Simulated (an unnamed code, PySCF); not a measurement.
Breaking the C2–S3 bond in COS (SMILES O=C=S) (multiplicity 1 held, fragments rigid). Energies count from the point at 1.562 Å.
Geometry at that point (charge 0, multiplicity 1):
```xyz
3

O      0.0000     0.0000    -1.6805
C      0.0000     0.0000    -0.5250
S      0.0000     0.0000     1.0371
```

Restricted levels (R-, RO-) in cc, def2 and unpolarised 6-31G sets keep to the state of the molecule at rest. Unrestricted levels (U-) break spin symmetry where that is lower. Levels need not reach the same state.

Rows in 6-31G* carry no dispersion term and start afresh at each structure (6-31G* with six Cartesian d functions).

The values were computed with the unnamed code with Gaussian orbitals; PySCF for 6-31G* rows.

### Question
One of these levels gives 131.76 kcal/mol for the energy at R = 4.999 Å. Which one is it?
A. R-PBE/cc-pV(T+d)Z
B. U-r2SCAN/cc-pV(T+d)Z
C. U-HF/cc-pV(T+d)Z
D. R-B3LYP/6-31G*

### Answer
A, R-PBE/cc-pV(T+d)Z. The others give 46.39 (U-HF/cc-pV(T+d)Z), 95.89 (U-r2SCAN/cc-pV(T+d)Z), 115.09 (R-B3LYP/6-31G*)

Doubts at one or more of the structures used: a spin-contaminated determinant (U-HF/cc-pV(T+d)Z, U-r2SCAN/cc-pV(T+d)Z); a restricted determinant that unrestricted orbitals would lower (R-PBE/cc-pV(T+d)Z, R-B3LYP/6-31G*).
